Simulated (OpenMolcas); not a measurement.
**A workflow on [NH3]+ (SMILES [NH3+])**

We compute a series of 9 runs (ROHF/pcseg-0, CASSCF(7,7)/pcseg-0, CASPT2(7,7)/pcseg-0, CASPT2[IPEA 0](7,7)/pcseg-0, SC-NEVPT2(7,7)/pcseg-0, PC-NEVPT2(7,7)/pcseg-0, MC-PDFT[tPBE](7,7)/pcseg-0, MRCI(7,7)/pcseg-0, and more) of [NH3]+. 

Program for the calculation: OpenMolcas 26.06.

### 1 The molecule

The species is [NH3]+ (4 atoms), meant as a doublet with charge +1. SMILES: `[NH3+]`. The N1–H2 distance was set to 1.798 Å, away from the relaxed value. At this shape a bond of the SMILES string is far longer than usual.

Bond lengths: N1–H3 1.028 Å, N1–H4 1.028 Å. Angles: H3–N1–H4 120.0°.

### 2 A single-point energy at ROHF/pcseg-0 (run 1)

Input file step1.inp:

```
* H3N Hartree-Fock
&GATEWAY
BASLIB = $CurrDir
COORD
4
angstrom
N       -0.382759       0.177618      -0.645017
H        0.510700      -0.238750       0.859300
H       -1.378359      -0.061082      -0.734497
H        0.101721       0.657518      -1.413847
BASIS = pcseg-0
GROUP = NoSym
&SEWARD
&SCF
UHF
CHARGE = 1
SPIN = 2
PRORBITALS = 1 1
&RASSCF
FILEORB = $Project.UnaOrb
SPIN = 2
NACTEL = 1 0 0
INACTIVE = 4
RAS2 = 1
OUTORBITALS = Canonical
ORBLISTING = Nothing
```

The basis set pcseg-0 is read from a file made from the Basis Set Exchange's data (not shown).

Launch:

```sh
$ export MOLCAS_MEM=1860
$ pymolcas step1.inp > step1.log
```

The log of the run:

```text
--- Start Module: gateway ---
[...]
--- Stop Module: gateway /rc=_RC_ALL_IS_WELL_ ---
[...]
      Basis functions           15
[...]
--- Start Module: scf ---
[...]
       Convergence after  22 Iterations
[...]
::    Total SCF energy                                -55.5865204968
[...]
      Total spin, S                                     0.6675898235
[...]
--- Stop Module: scf /rc=_RC_ALL_IS_WELL_ ---
[...]
--- Start Module: rasscf ---
[...]
      Number of active orbitals                  1
[...]
      Spin quantum number                      0.5
[...]
      Active orbitals                            1
[...]
      Number of CSFs                             1
[...]
      Number of root(s) required                 1
[...]
      Convergence after  9 iterations
[...]
      printout of CI-coefficients larger than  0.05 for root  1
      energy=     -55.571544
      conf/sym  1     Coeff  Weight
             1  u   1.00000 1.00000
      Natural orbitals and occupation numbers for root  1
      sym 1:   1.000000
      ************************************************************************************************************************
      *                                                    Final results                                                     *
[...]
::    RASSCF root number  1 Total energy:    -55.57154368
[...]
      Total electronic charge=    9.000000
      Total            charge=    1.000000
[...]
      Dipole Moment (debye):
      Origin of the operator (angstrom)=   -0.3601    0.1672   -0.6068
                   X=  1.1874E+00               Y= -5.4873E-01               Z=  2.0027E+00           Total=  2.3920E+00
      Center of Charge (angstrom)
[...]
--- Stop Module: rasscf /rc=_RC_ALL_IS_WELL_ ---
[...]
```

It took 3.3 s on 1 thread of Intel Xeon Platinum 8375C at 2.90GHz (Ice Lake), shared host; peak memory 0.37 GiB.

### 3 A single-point energy at CASSCF(7,7)/pcseg-0 (run 2)

Input file step2.inp:

```
* H3N CASSCF
>>> EXPORT MOLCAS_PRINT=2

&GATEWAY
 BasLib = $CurrDir
 Coord
 4
 angstrom
 N       -0.382759       0.177618      -0.645017
 H        0.510700      -0.238750       0.859300
 H       -1.378359      -0.061082      -0.734497
 H        0.101721       0.657518      -1.413847
 Basis = pcseg-0
 Group = NoSym

&SEWARD

&RASSCF
 FileOrb = $CurrDir/step1.RasOrb
 Spin = 2
 Nactel = 7 0 0
 Inactive = 1
 Ras2 = 7
 OrbListing = Nothing
```

The basis set pcseg-0 is read from a file made from the Basis Set Exchange's data (not shown).

Launch:

```sh
$ export MOLCAS_MEM=1860
$ pymolcas step2.inp > step2.log
```

The log of the run:

```text
--- Start Module: gateway ---
[...]
--- Stop Module: gateway /rc=_RC_ALL_IS_WELL_ ---
--- Start Module: seward ---
[...]
      Basis functions           15
--- Stop Module: seward /rc=_RC_ALL_IS_WELL_ ---
--- Start Module: rasscf ---
[...]
      Number of active orbitals                  7
[...]
      Spin quantum number                      0.5
[...]
      Active orbitals                            7
[...]
      Number of CSFs                           784
[...]
      Number of root(s) required                 1
[...]
      Convergence after 10 iterations
[...]
      printout of CI-coefficients larger than  0.05 for root  1
      energy=     -55.668449
      conf/sym  1111111     Coeff  Weight
             1  222u000  -0.95564 0.91324
             8  22udu00  -0.11392 0.01298
            35  22uud00  -0.06648 0.00442
            80  220u200  -0.20482 0.04195
           115  202u002  -0.06488 0.00421
           123  ud2u0ud   0.06067 0.00368
      Natural orbitals and occupation numbers for root  1
      sym 1:   1.981938   1.974385   1.888819   1.000000   0.110459   0.021681   0.022717
      ************************************************************************************************************************
      *                                                    Final results                                                     *
[...]
::    RASSCF root number  1 Total energy:    -55.66844869
[...]
      Total electronic charge=    9.000000
      Total            charge=    1.000000
[...]
      Dipole Moment (debye):
      Origin of the operator (angstrom)=   -0.3601    0.1672   -0.6068
                   X=  6.3522E-01               Y= -2.9178E-01               Z=  1.0727E+00           Total=  1.2804E+00
      Center of Charge (angstrom)
[...]
--- Stop Module: rasscf /rc=_RC_ALL_IS_WELL_ ---
[...]
```

It took 2.4 s on 1 thread of Intel Xeon Platinum 8375C at 2.90GHz (Ice Lake), shared host; peak memory 0.37 GiB.

### 4 The energy at CASPT2(7,7)/pcseg-0 (run 3)

Input file step3.input:

```
&GATEWAY
BasLib=$CurrDir
Coord
4
angstrom
N       -0.382759       0.177618      -0.645017
H        0.510700      -0.238750       0.859300
H       -1.378359      -0.061082      -0.734497
H        0.101721       0.657518      -1.413847
Basis=pcseg-0
Group=NoSym
&SEWARD
&RASSCF
FileOrb=$CurrDir/step2.RasOrb
Spin=2
Nactel=7 0 0
Inactive=1
Ras2=7
OrbListing=Nothing
&CASPT2
IPEA=0.25
Imaginary=0.1
Frozen=1
```

The basis set pcseg-0 is read from a file made from the Basis Set Exchange's data (not shown).

Launch:

```sh
$ export MOLCAS_MEM=1860
$ pymolcas step3.input > step3.log
```

The log of the run:

```text
--- Start Module: gateway ---
[...]
--- Stop Module: gateway /rc=_RC_ALL_IS_WELL_ ---
[...]
      Basis functions           15
[...]
--- Start Module: rasscf ---
[...]
      Number of active orbitals                  7
[...]
      Spin quantum number                      0.5
[...]
      Active orbitals                            7
[...]
      Number of CSFs                           784
[...]
      Number of root(s) required                 1
[...]
      Convergence after  6 iterations
[...]
      printout of CI-coefficients larger than  0.05 for root  1
      energy=     -55.668449
      conf/sym  1111111     Coeff  Weight
             1  222u000   0.95564 0.91325
             8  22udu00   0.11391 0.01298
            35  22uud00   0.06647 0.00442
            80  220u200   0.20480 0.04194
           115  202u002   0.06488 0.00421
           123  ud2u0ud  -0.06067 0.00368
      Natural orbitals and occupation numbers for root  1
      sym 1:   1.981938   1.974386   1.888835   1.000000   0.110443   0.021681   0.022717
      ************************************************************************************************************************
      *                                                    Final results                                                     *
[...]
::    RASSCF root number  1 Total energy:    -55.66844869
[...]
      Total electronic charge=    9.000000
      Total            charge=    1.000000
[...]
      Dipole Moment (debye):
      Origin of the operator (angstrom)=   -0.3601    0.1672   -0.6068
                   X=  6.3530E-01               Y= -2.9182E-01               Z=  1.0728E+00           Total=  1.2805E+00
      Center of Charge (angstrom)
[...]
--- Stop Module: rasscf /rc=_RC_ALL_IS_WELL_ ---
--- Start Module: caspt2 ---
[...]
 ###    WARNING: User changed nr of frozen orbitals.                         ###
 ###############################################################################
[...]
      E2 (Variational):          -0.0302549423
      Total energy:             -55.6987036353
[...]
      Reference weight:           0.99063
[...]
::    CASPT2 Root  1     Total energy:    -55.69870364
[...]
--- Stop Module: caspt2 /rc=_RC_ALL_IS_WELL_ ---
[...]
```

It took 2.5 s on 1 thread of Intel Xeon Platinum 8375C at 2.90GHz (Ice Lake), shared host; peak memory 0.37 GiB.

Runs 4 to 8 aren't shown in full; the table further down has their settings and results.

### 5 The energy at MRACPF(7,7)/pcseg-0 (run 9)

Input file step9.inp:

```
&gateway
 baslib
 $CurrDir
 coord
 4
 angstrom
 N       -0.382759       0.177618      -0.645017
 H        0.510700      -0.238750       0.859300
 H       -1.378359      -0.061082      -0.734497
 H        0.101721       0.657518      -1.413847
 basis
 pcseg-0
 group
 NoSym

&seward

&rasscf
 fileorb
 $CurrDir/step2.RasOrb
 spin
 2
 nactel
 7 0 0
 inactive
 1
 ras2
 7
 orblisting
 Nothing

&motra
 lumorb
 frozen
 1

&guga
 electrons
 7
 spin
 2
 inactive
 0
 active
 7
 ciall
 1

&mrci
 acpf
```

The basis set pcseg-0 is read from a file made from the Basis Set Exchange's data (not shown).

Launch:

```sh
$ export MOLCAS_MEM=1860
$ pymolcas step9.inp > step9.log
```

The log of the run:

```text
--- Start Module: gateway ---
[...]
--- Stop Module: gateway /rc=_RC_ALL_IS_WELL_ ---
[...]
      Basis functions           15
[...]
      Number of active orbitals                  7
[...]
      Spin quantum number                      0.5
[...]
      Active orbitals                            7
[...]
      Number of CSFs                           784
[...]
      Number of root(s) required                 1
[...]
      Convergence after  6 iterations
[...]
      printout of CI-coefficients larger than  0.05 for root  1
      energy=     -55.668449
      conf/sym  1111111     Coeff  Weight
             1  222u000   0.95564 0.91325
             8  22udu00   0.11391 0.01298
            35  22uud00   0.06647 0.00442
            80  220u200   0.20480 0.04194
           115  202u002   0.06488 0.00421
           123  ud2u0ud  -0.06067 0.00368
      Natural orbitals and occupation numbers for root  1
      sym 1:   1.981938   1.974386   1.888835   1.000000   0.110443   0.021681   0.022717
      ************************************************************************************************************************
      *                                                    Final results                                                     *
[...]
::    RASSCF root number  1 Total energy:    -55.66844869
[...]
      Dipole Moment (debye):
      Origin of the operator (angstrom)=   -0.3601    0.1672   -0.6068
                   X=  6.3530E-01               Y= -2.9182E-01               Z=  1.0728E+00           Total=  1.2805E+00
      Center of Charge (angstrom)
[...]
      *** WARNING: Default frozen orbitals is overwritten by user input.
      *** Default values:   1
[...]
--- Start Module: guga ---
[...]
--- Stop Module: guga /rc=_RC_ALL_IS_WELL_ ---
--- Start Module: mrci ---
[...]
       USE THE DEFAULT ACPF G-VALUE GFAC=  0.28571428571428570
[...]
      Total electronic charge=    9.000000
      Total            charge=    1.000000
[...]
  ACPF State   1     Total energy:    -55.70399342
[...]
--- Stop Module: mrci /rc=_RC_ALL_IS_WELL_ ---
[...]
```

Wall time 7.5 s (1 thread of Intel Xeon Platinum 8375C at 2.90GHz (Ice Lake), shared host); peak memory 0.37 GiB.

### 6 Overview of the runs

```csv
run,level,active rule,inactive,energy (Eh),wall time
1,ROHF/pcseg-0,–,–,-55.571544,3.3 s
2,"CASSCF(7,7)/pcseg-0",full valence,1,-55.668449,2.4 s
3,"CASPT2(7,7)/pcseg-0",full valence,1,-55.698704,2.5 s
4,"CASPT2[IPEA 0](7,7)/pcseg-0",full valence,1,-55.699514,2.5 s
5,"SC-NEVPT2(7,7)/pcseg-0",full valence,1,-55.697247,3 s
6,"PC-NEVPT2(7,7)/pcseg-0",full valence,1,-55.698373,2.6 s
7,"MC-PDFT[tPBE](7,7)/pcseg-0",full valence,1,-55.837507,2.7 s
8,"MRCI(7,7)/pcseg-0",full valence,1,-55.703657,6.6 s
9,"MRACPF(7,7)/pcseg-0",full valence,1,-55.703993,7.5 s
```

### 7 Outcome

| quantity | value |
| --- | --- |
| run 9, MRACPF(7,7)/pcseg-0: total energy | -55.70399 Eh |

Below the ROHF energy at the same shape and in the same basis (pcseg-0): CASSCF(7,7) -96.9 mEh; CASPT2(7,7) -127.2 mEh; CASPT2[IPEA 0](7,7) -128.0 mEh; SC-NEVPT2(7,7) -125.7 mEh; PC-NEVPT2(7,7) -126.8 mEh; MRCI(7,7) -132.1 mEh. Active-space methods hold only the correlation inside their space unless a perturbation or CI step follows. All runs together took 33 s, the longest 7.5 s.
